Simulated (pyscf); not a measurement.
# Four-centre exchange: HO–BH–OH + hydrogen chloride (HCl) → water (H₂O) + HO–BH–Cl

Gas phase, singlet surface, charge 0. Bonds broken: O1–B2, Cl7–H8. Bonds formed: O1–H8, B2–Cl7. Structures and frequencies: ωB97X-D3(BJ)/def2-SVP in PySCF. MP2 and CC: frozen core, UHF for open shells. ΔMP2 is the change of the MP2 total energy from the triple- to the quadruple-zeta basis.

Transition state (Å):

```xyz
8

O     -0.8918     1.6204     1.3494
B     -0.1902     0.5192     0.5499
O      0.9402     0.0245     1.0925
H     -1.2796     2.2808     0.7565
H     -0.3359     0.5681    -0.6410
H      0.9820     0.0871     2.0536
Cl    -2.0067    -0.7239     1.3102
H     -1.6940     0.8298     1.5999
```

One imaginary mode, 840i cm⁻¹; descent along it reached the two sides named, in the forms told below.

```tsv
bond	change	reactant side (Å)	saddle	product side
O1–B2	breaks	1.383	1.531	1.914
Cl7–H8	breaks	1.300	1.611	2.581
O1–H8	forms	1.882	1.154	0.969
B2–Cl7	forms	3.7	2.329	1.837
```

Electronic energies relative to the separated reactants (eV):

```csv
level,barrier,reaction energy,reverse barrier
ωB97X-D3(BJ)/def2-TZVP,0.92,+0.41,0.51
PBE/def2-TZVP,0.75,+0.41,0.33
r²SCAN/def2-TZVP,0.77,+0.45,0.33
B3LYP-D3(BJ)/def2-TZVP,0.93,+0.47,0.46
PBE0-D3(BJ)/def2-TZVP,0.79,+0.42,0.37
M06-2X/def2-TZVP,0.89,+0.48,0.41
ωB97M-D3(BJ)/def2-TZVP,0.93,+0.46,0.47
HF/def2-TZVP,1.57,+0.54,1.03
MP2/def2-QZVPP,0.92,+0.37,0.55
CCSD/def2-TZVPP,1.13,+0.45,0.68
CCSD(T)/def2-TZVPP,1.03,+0.43,0.59
CCSD(T)/def2-TZVPP + ΔMP2(QZVPP),1.01,+0.41,0.60
```

With CCSD(T)/def2-TZVPP + ΔMP2(QZVPP) energies and thermal terms (ideal gas, 1 atm, RRHO with modes under 100 cm⁻¹ raised to 100, one conformer, R ln 2 for rigid chiral ones), in eV:

```tsv
T (K)	ΔH‡	ΔG‡	ΔH	ΔG
298	0.98	1.41	+0.44	+0.41
600	0.98	1.84	+0.44	+0.37
900	0.99	2.27	+0.42	+0.35
1200	1.01	2.70	+0.41	+0.32
```

On the reactant side the descent ends in a complex, 0.25 eV under the separated species and 1.18 eV under the saddle at ωB97X-D3(BJ)/def2-TZVP. On the product side it ends in a complex too, with the water still loosely bound to boron through oxygen (O1–B2 1.914 Å); the bond is fully broken only in the separated products. One saddle was located; it need not be the lowest between these sides. The CCSD(T) − MP2 part came from the unnamed code, without density fitting, on the same reference.
